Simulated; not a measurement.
Mulliken charges of C3H4O (`C#COC`) from r2SCAN/def2-TZVPP (PBE0-D4/def2-TZVP geometry).

```tsv
atom	x (Å)	y (Å)	z (Å)	charge (e)
C1	0.297	1.594	-1.312	-0.337
C2	0.485	0.540	-0.772	0.123
O3	0.712	-0.599	-0.207	-0.272
C4	-0.221	-0.955	0.819	0.011
H5	0.143	2.525	-1.800	0.244
H6	-0.197	-0.213	1.620	0.077
H7	0.100	-1.925	1.193	0.077
H8	-1.228	-1.023	0.403	0.077
```

By hand: the dipole of these point charges (1 e Å = 4.8032 D).

Σ q r = (-0.304, 0.054, 0.221) e Å, of length 0.380 e Å = 1.83 D.

How does the dipole of the full density compare? (Best estimate.)

The program gave: (-0.234, -0.163, 0.307) e Å, 2.01 D; the point charges give 0.91 times that, at 35° from its direction.

Point charges leave out the atoms' own dipoles, such as those of lone pairs, and Mulliken's split depends on the basis, so the two needn't agree.

Wall times of runs on this molecule (8 atoms): PBE0-D4/def2-TZVPP single point, 3.8 s; PBE0-D4/def2-TZVP relaxation, 30 s. They ran on 2 threads (processor not recorded). The program was a development build.
